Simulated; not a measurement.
Basis-set series for C₂H₅F₂N, SMILES `CC(N)(F)F`. The species carries charge 0 and has multiplicity 1. The structure was optimised at the PBE0-D4/def2-TZVP level. It is one conformer, not always the lowest.

```json
{"functional": "PBE0-D4", "basis": "def2-SVP", "functions": "95", "energy (Eh)": "-333.08566", "HOMO (eV)": "-7.99", "LUMO (eV)": "1.71"}
{"functional": "PBE0-D4", "basis": "def2-TZVPP", "functions": "225", "energy (Eh)": "-333.48145", "HOMO (eV)": "-8.24", "LUMO (eV)": "0.96"}
{"functional": "ωB97M-V", "basis": "def2-SVP", "functions": "95", "energy (Eh)": "-333.30879", "HOMO (eV)": "-10.44", "LUMO (eV)": "3.32"}
{"functional": "ωB97M-V", "basis": "def2-TZVPP", "functions": "225", "energy (Eh)": "-333.71673", "HOMO (eV)": "-10.70", "LUMO (eV)": "2.33"}
```

(1) Give the rows for def2-QZVPP. (Best estimate.)

Results:

(1) Computed: 
| functional | basis | functions | energy (Eh) | HOMO (eV) | LUMO (eV) |
| --- | --- | --- | --- | --- | --- |
| PBE0-D4 | def2-QZVPP | 435 | -333.49923 | -8.29 | 0.54 |
| ωB97M-V | def2-QZVPP | 435 | -333.73372 | -10.76 | 1.68 |

Positive LUMOs are unbound and depend on the basis.

Wall times of runs on this molecule (10 atoms): PBE0-D4/def2-SVP single point, 0.4 s; B97M-V/def2-TZVPP single point, 2.5 s; wB97M-V/def2-TZVPP single point, 3.3 s; PBE0-D4/def2-TZVP vibrational analysis, 48 s. They ran on 4 threads of Intel Xeon 6975P-C. The hosts were shared with other jobs. The program was a development build.
